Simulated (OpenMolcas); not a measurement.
# A workflow on C2H2 (acetylene)

We compute a single-point energy (UHF/STO-3G), then a single-point energy (CASSCF(6,6)/STO-3G), then the energy (CASPT2(6,6)/STO-3G), then a single-point energy (SC-NEVPT2(6,6)/STO-3G) of C2H2 (acetylene). 

The results are computed with OpenMolcas 26.06.

### Step 1. The system as given

C2H2: 4 atoms, total charge 0, spin state singlet. SMILES: `C#C`. The C2–H4 distance was set to 1.863 Å, away from the relaxed value. At this shape a bond of the SMILES string is far longer than usual.

Bond lengths: C1–C2 1.197 Å, C1–H3 1.065 Å. Angles: C2–C1–H3 180.0°. A long bond or contact: C2–H4 1.863 Å.

### Step 2. The energy at UHF/STO-3G (run 1)

File step1.inp:

```
* C2H2 Hartree-Fock
>>> EXPORT MOLCAS_PRINT=2

&GATEWAY
  BASLIB=$CurrDir
  COORD
  4
  bohr
  C      0.68599893    -2.39119519     0.88394396
  C      0.09829410    -0.34235412     0.12654173
  H      1.20888615    -4.21364706     1.55763132
  H     -0.81673963     2.84687241    -1.05238848
  BASIS=STO-3G
  GROUP=NoSym

&SEWARD

&SCF
  UHF
  SCRAMBLE=0.25
  PRORBITALS=1 1
```

The basis set STO-3G is read from a file made from the Basis Set Exchange's data (not shown).

Started as:

```bash
$ export MOLCAS_MEM=1860
$ pymolcas step1.inp > step1.log
```

Standard output, cut to the lines that bear on the results:

```text
--- Start Module: gateway ---
[...]
--- Stop Module: gateway /rc=_RC_ALL_IS_WELL_ ---
--- Start Module: seward ---
[...]
      Basis functions           12
--- Stop Module: seward /rc=_RC_ALL_IS_WELL_ ---
--- Start Module: scf ---
[...]
       Convergence after  30 Iterations
[...]
::    Total SCF energy                                -75.6903677222
[...]
      Total spin, S                                     0.6731092954
[...]
      Total electronic charge=   14.000000
      Total            charge=   -0.000000
[...]
      Dipole Moment (debye):
      Origin of the operator (angstrom)=    0.1995   -0.6952    0.2570
                   X= -5.6593E-02               Y=  1.9730E-01               Z= -7.2937E-02           Total=  2.1783E-01
      Quadrupole Moment (debye*angstrom):
[...]
--- Stop Module: scf /rc=_RC_ALL_IS_WELL_ ---
[...]
```

Wall time 2.1 s (1 thread of Arm Neoverse V1, shared host); peak memory 0.37 GiB.

### Step 3. A single-point energy at CASSCF(6,6)/STO-3G (run 2)

File step2.input:

```
>>> EXPORT MOLCAS_PRINT=2

&gateway
 baslib
 $CurrDir
 coord
 4
 bohr
 C      0.68599893    -2.39119519     0.88394396
 C      0.09829410    -0.34235412     0.12654173
 H      1.20888615    -4.21364706     1.55763132
 H     -0.81673963     2.84687241    -1.05238848
 basis
 STO-3G
 group
 NoSym

&seward

&rasscf
 fileorb
 $CurrDir/step1.UnaOrb
 spin
 1
 nactel
 6 0 0
 inactive
 4
 ras2
 6
 orblisting
 Nothing
```

The basis set STO-3G is read from a file made from the Basis Set Exchange's data (not shown).

Started as:

```bash
$ export MOLCAS_MEM=1860
$ pymolcas step2.input > step2.log
```

Standard output, cut to the lines that bear on the results:

```text
--- Start Module: gateway ---
[...]
--- Stop Module: gateway /rc=_RC_ALL_IS_WELL_ ---
--- Start Module: seward ---
[...]
      Basis functions           12
--- Stop Module: seward /rc=_RC_ALL_IS_WELL_ ---
--- Start Module: rasscf ---
[...]
      Number of active orbitals                  6
[...]
      Spin quantum number                      0.0
[...]
      Active orbitals                            6
[...]
      Number of CSFs                           175
[...]
      Number of root(s) required                 1
[...]
      Convergence after  7 iterations
[...]
      printout of CI-coefficients larger than  0.05 for root  1
      energy=     -75.813117
      conf/sym  111111     Coeff  Weight
             1  222000  -0.90206 0.81371
            11  220200   0.30573 0.09347
            18  2udud0  -0.09604 0.00922
            26  u2du0d   0.09604 0.00922
            31  202020   0.13853 0.01919
            39  ud20ud  -0.11861 0.01407
[...]
      Natural orbitals and occupation numbers for root  1
      sym 1:   1.914426   1.914426   1.775174   0.224630   0.085672   0.085672
      ************************************************************************************************************************
      *                                                    Final results                                                     *
[...]
::    RASSCF root number  1 Total energy:    -75.81311659
[...]
      Total electronic charge=   14.000000
      Total            charge=   -0.000000
[...]
      Dipole Moment (debye):
      Origin of the operator (angstrom)=    0.1995   -0.6952    0.2570
                   X= -7.9605E-02               Y=  2.7748E-01               Z= -1.0257E-01           Total=  3.0635E-01
      Quadrupole Moment (debye*angstrom):
[...]
--- Stop Module: rasscf /rc=_RC_ALL_IS_WELL_ ---
[...]
```

It took 1.8 s on 1 thread of Arm Neoverse V1, shared host; peak memory 0.37 GiB.

### Step 4. A single-point energy at CASPT2(6,6)/STO-3G (run 3)

File step3.input:

```
* C2H2 CASPT2

&GATEWAY
 BasLib = $CurrDir
 Coord
 4
 bohr
 C      0.68599893    -2.39119519     0.88394396
 C      0.09829410    -0.34235412     0.12654173
 H      1.20888615    -4.21364706     1.55763132
 H     -0.81673963     2.84687241    -1.05238848
 Basis = STO-3G
 Group = NoSym

&SEWARD

&RASSCF
 FileOrb = $CurrDir/step2.RasOrb
 Spin = 1
 Nactel = 6 0 0
 Inactive = 4
 Ras2 = 6
 OrbListing = Nothing

&CASPT2
 Imaginary = 0.1
 Frozen = 2
```

The basis set STO-3G is read from a file made from the Basis Set Exchange's data (not shown).

Started as:

```bash
$ export MOLCAS_MEM=1860
$ pymolcas step3.input > step3.log
```

Standard output, cut to the lines that bear on the results:

```text
--- Start Module: gateway ---
[...]
--- Stop Module: gateway /rc=_RC_ALL_IS_WELL_ ---
[...]
      Basis functions           12
[...]
--- Start Module: rasscf ---
[...]
      Number of active orbitals                  6
[...]
      Spin quantum number                      0.0
[...]
      Active orbitals                            6
[...]
      Number of CSFs                           175
[...]
      Number of root(s) required                 1
[...]
      Convergence after  4 iterations
[...]
      printout of CI-coefficients larger than  0.05 for root  1
      energy=     -75.813117
      conf/sym  111111     Coeff  Weight
             1  222000  -0.90206 0.81371
            11  220200   0.30573 0.09347
            18  2udud0  -0.09620 0.00926
            26  u2du0d   0.09620 0.00926
            31  202020   0.13895 0.01931
            39  ud20ud  -0.11944 0.01427
[...]
      Natural orbitals and occupation numbers for root  1
      sym 1:   1.914426   1.914426   1.775174   0.224630   0.085672   0.085672
      ************************************************************************************************************************
      *                                                    Final results                                                     *
[...]
::    RASSCF root number  1 Total energy:    -75.81311659
[...]
      Total electronic charge=   14.000000
      Total            charge=   -0.000000
[...]
      Dipole Moment (debye):
      Origin of the operator (angstrom)=    0.1995   -0.6952    0.2570
                   X= -7.9605E-02               Y=  2.7748E-01               Z= -1.0257E-01           Total=  3.0636E-01
      Quadrupole Moment (debye*angstrom):
[...]
--- Stop Module: rasscf /rc=_RC_ALL_IS_WELL_ ---
--- Start Module: caspt2 ---
[...]
 ###    WARNING: User changed nr of frozen orbitals.                         ###
 ###############################################################################
[...]
      E2 (Variational):          -0.0466673006
      Total energy:             -75.8597838921
[...]
      Reference weight:           0.98153
[...]
::    CASPT2 Root  1     Total energy:    -75.85978389
[...]
--- Stop Module: caspt2 /rc=_RC_ALL_IS_WELL_ ---
[...]
```

Wall time 1.9 s (1 thread of Arm Neoverse V1, shared host); peak memory 0.37 GiB.

### Step 5. The energy at SC-NEVPT2(6,6)/STO-3G (run 4)

File step4.inp:

```
&GATEWAY
  BASLIB = $CurrDir
  COORD
  4
  bohr
  C      0.68599893    -2.39119519     0.88394396
  C      0.09829410    -0.34235412     0.12654173
  H      1.20888615    -4.21364706     1.55763132
  H     -0.81673963     2.84687241    -1.05238848
  BASIS = STO-3G
  GROUP = NoSym

&SEWARD

&RASSCF
  FILEORB = $CurrDir/step2.RasOrb
  SPIN = 1
  NACTEL = 6 0 0
  INACTIVE = 4
  RAS2 = 6
  ORBLISTING = Nothing

&CASPT2
  SC-NEVPT2
  FROZEN = 2
```

The basis set STO-3G is read from a file made from the Basis Set Exchange's data (not shown).

Started as:

```bash
$ export MOLCAS_MEM=1860
$ pymolcas step4.inp > step4.log
```

Standard output, cut to the lines that bear on the results:

```text
--- Start Module: gateway ---
[...]
--- Stop Module: gateway /rc=_RC_ALL_IS_WELL_ ---
[...]
      Basis functions           12
[...]
--- Start Module: rasscf ---
[...]
      Number of active orbitals                  6
[...]
      Spin quantum number                      0.0
[...]
      Active orbitals                            6
[...]
      Number of CSFs                           175
[...]
      Number of root(s) required                 1
[...]
      Convergence after  4 iterations
[...]
      printout of CI-coefficients larger than  0.05 for root  1
      energy=     -75.813117
      conf/sym  111111     Coeff  Weight
             1  222000  -0.90206 0.81371
            11  220200   0.30573 0.09347
            18  2udud0  -0.09620 0.00926
            26  u2du0d   0.09620 0.00926
            31  202020   0.13895 0.01931
            39  ud20ud  -0.11944 0.01427
[...]
      Natural orbitals and occupation numbers for root  1
      sym 1:   1.914426   1.914426   1.775174   0.224630   0.085672   0.085672
      ************************************************************************************************************************
      *                                                    Final results                                                     *
[...]
::    RASSCF root number  1 Total energy:    -75.81311659
[...]
      Total electronic charge=   14.000000
      Total            charge=   -0.000000
[...]
      Dipole Moment (debye):
      Origin of the operator (angstrom)=    0.1995   -0.6952    0.2570
                   X= -7.9605E-02               Y=  2.7748E-01               Z= -1.0257E-01           Total=  3.0636E-01
      Quadrupole Moment (debye*angstrom):
[...]
--- Stop Module: rasscf /rc=_RC_ALL_IS_WELL_ ---
--- Start Module: caspt2 ---
[...]
 ###    WARNING: User changed nr of frozen orbitals.                         ###
 ###############################################################################
[...]
      E2 (Variational):          -0.0466723081
[...]
      E2 (Variational):          -0.0462734617
      Total energy:             -75.8593900532
[...]
      Reference weight:           0.98192
[...]
::    SC-NEVPT2 Root  1     Total energy:    -75.85939005
[...]
--- Stop Module: caspt2 /rc=_RC_ALL_IS_WELL_ ---
[...]
```

Wall time 1.9 s (1 thread of Arm Neoverse V1, shared host); peak memory 0.37 GiB.

### Step 6. Summary of results

| quantity | value |
| --- | --- |
| run 1, UHF/STO-3G: total energy | -75.69037 Eh |
| run 1, UHF/STO-3G: dipole moment | 0.22 D |
| run 1, UHF/STO-3G: HOMO energy | -9.79 eV |
| run 1, UHF/STO-3G: LUMO energy | 6.45 eV |
| run 1, UHF/STO-3G: HOMO–LUMO gap | 16.24 eV |
| run 1, UHF/STO-3G: ⟨S²⟩ | 1.126 |
| run 2, CASSCF(6,6)/STO-3G: total energy | -75.81312 Eh |
| run 2, CASSCF(6,6)/STO-3G: dipole moment (CASSCF density) | 0.31 D |
| run 3, CASPT2(6,6)/STO-3G: total energy | -75.85978 Eh |
| run 3, CASPT2(6,6)/STO-3G: dipole moment (CASSCF density) | 0.31 D |
| run 4, SC-NEVPT2(6,6)/STO-3G: total energy | -75.85939 Eh |
| run 4, SC-NEVPT2(6,6)/STO-3G: dipole moment (CASSCF density) | 0.31 D |

**Reading.** ⟨S²⟩ (run 1, UHF/STO-3G) is 1.13 where a pure singlet has 0.00: the reference is spin-contaminated. Mulliken charges (run 2, CASSCF(6,6)/STO-3G) run from -0.13 on C1 to +0.11 on H3; they depend strongly on the basis. Mulliken charges (run 4, SC-NEVPT2(6,6)/STO-3G) of the CASSCF density run from -0.13 on C1 to +0.11 on H3; they depend strongly on the basis.
